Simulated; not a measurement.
LiH (rock salt, Fm-3m), the unnamed program at the r²SCAN level (PAW), all energies at zero smearing, with the estimated change up to a 700 eV cutoff added, with one set of potentials and settings (totals compare only within such a set). Cell of 2 atoms (1 Li, 1 H): -222.017 eV.

| element | reference phase | E (eV/atom) |
|---|---|---|
| Li | Fm-3m, 1 atoms in the cell | -205.1371 |
| H | P2_12_12_1, 8 atoms in the cell | -15.9458 |

Formation energy per atom, worked out: (-222.017 − 1×(-205.1371) − 1×(-15.9458))/2 = -0.467 eV/atom (-45 kJ per mol of atoms), at 0 K, without zero-point energy or fitted corrections.

Measured, for comparison: ΔH_f (eV/atom) -0.47 [room temperature; 298 K; as given in McBride, Gordon, Reno, NASA TM-4513 (1993)] against -0.47. The calculation is for a static lattice.

The cell was relaxed with r²SCAN under the symmetry of its start; phonons on a q-mesh show no instability. The references are the lowest solids computed at this level, not always the standard phases (solids in place of the gases).

Potentials: the later of the program's two PAW sets.
